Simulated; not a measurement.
Input file for the program: U-CCSD(T)/6-31G on CN, 2S+1 = 2, a point of a bond scan (R = 4.649 Å).

Input:
```yaml
crystal:
  periodic: [false, false, false]
  atoms:
    - {symbol: C, position_ang: [-0.00000000, -0.00000000, -0.62580404]}
    - {symbol: N, position_ang: [0.00000000, 0.00000000, 4.02302596]}
basis:
  gaussian:
    orbitals: 6-31G
magnetization: {spin_polarized: true, initial_magnetization: 1}
correlation: {method: ccsd_t, electrons: outside_noble_gas}
scf: {omitted_lower_state_checks: [cluster_reference]}
```

The head of its log:

```
WARN dft: RAYON_NUM_THREADS=1 ignored (pool sized by the plan → 1); use --threads N
Functional definition: HF
these checks for a lower state are left out or cut short: cluster_reference
integrals: 0.00 GiB planned
259 factors; integrals over basis functions are off by at most 7.9e-5 eV
mean field: 0.04 GiB planned
mean field evaluation 1: about -2458.8443 eV, gradient 3.8e1 eV
mean field evaluation 2: about -2458.8447 eV, gradient 3.8e1 eV
mean field evaluation 4: about -2377.3950 eV, gradient 7.2e1 eV
mean field evaluation 8: about -2497.2192 eV, gradient 7.4e0 eV
mean field evaluation 16: about -2498.8546 eV, gradient 2.9e-6 eV
mean field evaluation 32: about -2502.3257 eV, gradient 2.1e-4 eV
mean field evaluation 64: about -2502.3260 eV, gradient 1.7e-6 eV
mean field evaluation 96: about -2502.3260 eV, gradient 4.8e-4 eV
mean field evaluation 128: about -2505.1579 eV, gradient 1.6e-6 eV
mean field evaluation 160: about -2505.1580 eV, gradient 4.3e-3 eV
mean field evaluation 192: about -2502.3243 eV, gradient 5.3e-1 eV
mean field evaluation 224: about -2503.1643 eV, gradient 2.6e-4 eV
mean field -2505.15816090 eV, -92.0628643560 hartree, gradient 4.5e-6 eV, S^2 2.756585; 12 other end points of the search recorded, 0 dependent functions left out
2 core orbitals not correlated
reference -2505.15816090 eV, -92.0628643560 hartree; 5, 4 occupied and 11, 12 virtual orbitals, 259 factors
```

Question: Give the final energy of this run.

Answer: -92.1342 hartree (reference determinant -92.0629, T1 diagnostic 0.004). Its determinant has ⟨S²⟩ = 2.76, a mixture of spin states.
